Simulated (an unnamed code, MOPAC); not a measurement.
Species: CCl₃, net charge -1, singlet state. SMILES: Cl[C-](Cl)Cl

Atoms: C1, Cl2, Cl3, Cl4. Bonds: C1-Cl2, C1-Cl3, C1-Cl4.

Bond lengths (Å) and angles (degrees) optimised at PM6 with MOPAC; PM7 with MOPAC; PBE/6-31G* with the unnamed code; B3LYP/LANL2DZ with the unnamed code, each started from the B3LYP-D3(BJ)/def2-TZVP structure (unnamed code) of the last column. A row stands for all coordinates that are equal there. 6-31G* holds six Cartesian d functions. No wavenumbers were computed at PBE/6-31G*, B3LYP/LANL2DZ, so these may be saddle points.

```tsv
coordinate	PM6	PM7	PBE/6-31G*	B3LYP/LANL2DZ	B3LYP-D3(BJ)/def2-TZVP
C1-Cl2	1.851	1.872	1.961	2.050	1.914
Cl2-C1-Cl3	104.5	105.5	103.1	102.8	103.0
```

Mean signed difference of all 3 bond lengths from B3LYP-D3(BJ)/def2-TZVP: PM6 -0.062 Å, PM7 -0.041 Å, PBE/6-31G* 0.047 Å, B3LYP/LANL2DZ 0.136 Å.
